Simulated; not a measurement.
Write a Python script for the Python package of the program (0.2.0) that makes an active-space calculation of AlF. Use: Hartree-Fock, 6-31G* basis, multiplicity 1.

```xyz
2

Al    0.0000    0.0000    0.0000
F     0.0000    0.0000    1.8100
```

Script `alf.py`:
```python
'''Active-space calculation on AlF.'''

import dft as az

mol = (
    az.Crystal.molecule()
    .atom('Al', (0.0, 0.0, 0.0))
    .atom('F', (0.0, 0.0, 1.81))
)

model = mol.calculation().basis(gaussian='6-31G*').correlation(active_electrons=2, active_orbitals=3)
for method in [None]:
    summary = (model if method is None else model.correlation(method)).run(threads=1, pin='off').report
    space = summary['configurations']
    state = space['states'][0]
    print(method or 'casscf', f'total {summary["free_energy_ev"] / 27.211386246:.6f} Ha, active-space state {state["energy"]["hartree"]:.6f} Ha, mean field {summary["reference_energy_ev"] / 27.211386246:.6f} Ha')
    print('  determinants', state['n_determinants'], ' natural occupations', [round(n, 3) for n in space['natural_occupations']])
```

```console
$ python alf.py
casscf total -341.424988 Ha, active-space state -341.424988 Ha, mean field -341.396500 Ha
  determinants 9  natural occupations [1.893, 0.054, 0.054]
```

Caveats:
- Total energies depend on the basis set; only differences at equal settings carry meaning.
- The geometry is a force-field or estimated start, not a minimum of this method, and the basis set is short of its limit. The active space starts as a window about the frontier orbitals and is then optimised, not chosen by chemistry.
- The spin state was assumed, and another may lie lower.
- Timing: 0.6 s on 1 thread of Arm Neoverse V2, on a shared host, peak memory 0.13 GiB.

(Lines on the test bed's own set-up are left out of the output.)
